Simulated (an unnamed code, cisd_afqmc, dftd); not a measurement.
Species: N2, charge 0, singlet. N2 (SMILES N#N).
B3LYP-D3(BJ)/def2-TZVP minimum from the unnamed code:
```
N
N 1 1.0909
```

Property: enthalpy of formation at 298 K (by atomisation, with harmonic B3LYP-D3(BJ) thermal terms and the atoms' measured values of the G2/97 table; no spin-orbit terms), in kcal/mol. UHF or UKS for unpaired electrons; spin-orbit terms are left out. Correlated methods leave the cores frozen. Rows without X2C or -DK are non-relativistic. The Monte Carlo rows (phaseless AFQMC, CISD trial, step 0.005/hartree) carry one-sigma bars that omit the constraint's bias. Outlying blocks are dropped, and bars are widened where a walk drifts. Over all cases where full CI ran beside it in this data, AFQMC minus full CI had a median of +0.1 mEh and passed +0.4 mEh in a tenth of the cases. CBS(X,Y): correlation extrapolated as X^-3, Hartree-Fock from the larger set (Q,5: extrapolated as (X+1)exp(-9√X)). A bracket is a step between two methods taken in the basis named. The functionals are non-relativistic, so their misses hold any scalar relativity. Double hybrids freeze cores in their MP2 part. 'core' is core correlation in cc-pwCVTZ, 'X2C' scalar relativity in cc-pVTZ-DK, both at CCSD(T).

Measured: 0.0 kcal/mol, 0.0 kJ/mol (Active Thermochemical Tables 1.112 (ions: stationary electron), as tabulated in the package chemicals).

| level | program | enthalpy of formation at 298 K (kcal/mol) | error against that value |
|---|---|---|---|
| HF/cc-pVQZ | unnamed code | 112.5 | 112.5 |
| HF/CBS(cc-pVQZ,cc-pV5Z) | unnamed code | 112.4 | 112.4 |
| PBE-D3(BJ)/def2-TZVPD | unnamed code + dftd3 | -15.1 | -15.1 |
| r2SCAN-D4/def2-TZVPD | unnamed code + dftd4 | 8.7 | 8.7 |
| B3LYP/def2-TZVPD | unnamed code | -0.9 | -0.9 |
| PBE0-D4/def2-TZVPD | unnamed code + dftd4 | 3.1 | 3.1 |
| r2SCANh-D4/def2-TZVPD | unnamed code + dftd4 | 14.0 | 14.0 |
| B2PLYP-D3(BJ)/def2-TZVPD | unnamed code + dftd3 | -0.6 | -0.6 |
| B2GP-PLYP-D4/def2-TZVPD | unnamed code + dftd4 | 3.0 | 3.0 |
| CCSD/CBS(cc-pVQZ,cc-pV5Z) | unnamed code | 10.9 | 10.9 |
| CCSD(T)/cc-pV5Z | unnamed code | 3.8 | 3.8 |
| CCSDT(Q)/cc-pVTZ | unnamed code | 12.2 | 12.2 |
| AFQMC/CISD/cc-pVDZ | cisd_afqmc | 29.1 ± 0.2 | 29.1 |
| AFQMC/CISD/cc-pVTZ | cisd_afqmc | 12.3 ± 0.2 | 12.3 |
| AFQMC/CISD/cc-pVQZ | cisd_afqmc | 5.9 ± 0.2 | 5.9 |
| CCSD(T)/CBS(cc-pVQZ,cc-pV5Z) + [AFQMC/CISD - CCSD(T)]/cc-pVQZ + core + X2C | unnamed code + cisd_afqmc | 0.6 ± 0.2 | 0.6 |
| CCSD(T)/CBS(cc-pVQZ,cc-pV5Z) + [CCSDT(Q) - CCSD(T)]/cc-pVQZ + [CCSDTQ - CCSDT(Q)]/cc-pVDZ + core + X2C | unnamed code | 0.5 | 0.5 |
